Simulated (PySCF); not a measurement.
The scaffold formyl-X carries different groups X. Isolated molecules, 0 K electronic values unless said otherwise. One relaxed conformer stands for each flexible species; it need not be the lowest. Strings in code marks are SMILES. All members: neutral, multiplicity 1. Level: B3LYP-D3(BJ)/def2-TZVP (PySCF), beside PBE-D3(BJ)/def2-TZVP // B3LYP-D3(BJ)/def2-TZVP (PySCF) at the same geometries. B3LYP has the VWN-RPA correlation part, as in Gaussian. 

```json
[
 {"species": "`O=[CH][GeH3]`", "HOMO–LUMO gap, PBE (eV)": "3.01", "HOMO–LUMO gap, B3LYP-D3(BJ) (eV)": "5.12"},
 {"species": "`C=O`", "HOMO–LUMO gap, PBE (eV)": "3.65", "HOMO–LUMO gap, B3LYP-D3(BJ) (eV)": "6.02"},
 {"species": "`[C-]#[N+]C=O`", "HOMO–LUMO gap, PBE (eV)": "3.78", "HOMO–LUMO gap, B3LYP-D3(BJ) (eV)": "6.09"},
 {"species": "`CC(C)C=O` (C–C–C–O torsion 119°)", "HOMO–LUMO gap, PBE (eV)": "3.87", "HOMO–LUMO gap, B3LYP-D3(BJ) (eV)": "6.15"},
 {"species": "`O=CC1CC1` (O–C–C–C torsion 147°)", "HOMO–LUMO gap, PBE (eV)": "4.03", "HOMO–LUMO gap, B3LYP-D3(BJ) (eV)": "6.28"},
 {"species": "`O=C[SeH]` (O–C–Se–H torsion 180°)", "HOMO–LUMO gap, PBE (eV)": "4.21", "HOMO–LUMO gap, B3LYP-D3(BJ) (eV)": "withheld"},
 {"species": "`O=CS` (O–C–S–H torsion 0°)", "HOMO–LUMO gap, PBE (eV)": "4.34", "HOMO–LUMO gap, B3LYP-D3(BJ) (eV)": "6.45"},
 {"species": "`COC=O` (C–O–C–O torsion 0°)", "HOMO–LUMO gap, PBE (eV)": "5.52", "HOMO–LUMO gap, B3LYP-D3(BJ) (eV)": "7.82"}
]
```

Question: Fit y = a + b·x, y being the HOMO–LUMO gap at the first level, to the 7 complete rows by least squares, with x = the PBE value in eV. Give a, b and the rms residual, and predict the withheld value.

Answer: Means of the 7 rows: x̄ = 4.0286, ȳ = 6.2757 eV. Σ(x − x̄)² = 3.5891 and Σ(x − x̄)(y − ȳ) = 3.6976, so b = 1.030 and a = ȳ − b·x̄ = 2.126 eV. The rms residual is 0.090 eV. At x = 4.21 the line gives 6.46 eV. The run for `O=C[SeH]` (O–C–Se–H torsion 180°) gave 5.98 eV, so the line is off by 0.48 eV, more than twice the rms residual.

Codes: PySCF.
